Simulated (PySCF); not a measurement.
Run record: geometry optimisation, `F[C@@H]1CC[C@@H]1F`.

Computed with PBE0-D3(BJ)/def2-SVP geometry optimisation, gas phase (PySCF 2.14.0). Start geometry: GFN2-xTB. The command runs a driver script over a list of jobs; the input below is this job's line of settings and its coordinates in Å.

Command:
```bash
OMP_NUM_THREADS=1 python probes_run.py task.json out
```

Input:
```
{"job": {"xc": "PBE0", "basis": "def2-SVP", "d3": "d3bj", "grid": 1, "shake": 0.01, "kind": "geom"}, "charge": 0, "multiplicity": 1}
F     -0.810410    -1.837410     0.909560
C     -0.559840    -0.912250    -0.080410
C      0.908580    -0.551740    -0.250570
C      0.601680     0.945750    -0.144420
C     -0.870980     0.562380     0.247010
F     -1.127170     0.791780     1.579600
H     -1.044590    -1.263250    -0.984850
H      1.530080    -0.899820     0.596910
H      1.388990    -0.869110    -1.150500
H      1.095170     1.498980     0.636820
H      0.612280     1.476410    -1.075850
H     -1.684080     1.029990    -0.292340
```

Output:
```
step   0  E = -355.04333394  max force = 0.036746
step   1  E = -355.04878090  max force = 0.006888
step   2  E = -355.04906378  max force = 0.003056
step   3  E = -355.04923493  max force = 0.003246
step   4  E = -355.04962200  max force = 0.005260
step   5  E = -355.04991976  max force = 0.007004
step   6  E = -355.05010389  max force = 0.004379
step   7  E = -355.05017993  max force = 0.000673
step   8  E = -355.05018220  max force = 0.000523
step   9  E = -355.05018218  max force = 0.000353
optimisation converged
```

Energies in Eh; «max force» is the largest Cartesian gradient component in Eh/bohr.

Q: How much energy does the optimisation release, in eV?

A: E(step 0) − E(last step) = 0.006848 Eh, which is 0.186 eV.

Q: Give the first gradient maximum in eV/Å.

A: With 1 Eh/bohr = 51.422 eV/Å, 1.890 eV/Å.

Main results: final energy -355.05018 Eh after 9 steps; dipole 2.75 D.

Q: Give the final coordinates.

A: 0.275 Å rms from the input after alignment:
```
atom  x, y, z in Å
F1    -1.0571   -1.8958    0.5588
C2    -0.5905   -0.8535   -0.1745
C3     0.9139   -0.5802   -0.1848
C4     0.5554    0.9223   -0.2011
C5    -0.8165    0.5591    0.3814
F6    -0.7661    0.5436    1.7507
H7    -0.9935   -0.9255   -1.2002
H8     1.3462   -0.8676    0.7840
H9     1.5189   -1.0003   -1.0003
H10    1.1569    1.6006    0.4192
H11    0.4748    1.3353   -1.2172
H12   -1.7118    1.1225    0.0725
```

The run took 47 s on an Arm Neoverse V1 with one thread, no GPU, shared host, and the process peaked at 0.48 GiB of memory.
Labels such as C1 count atoms from 1, the log's own numbers from 0.
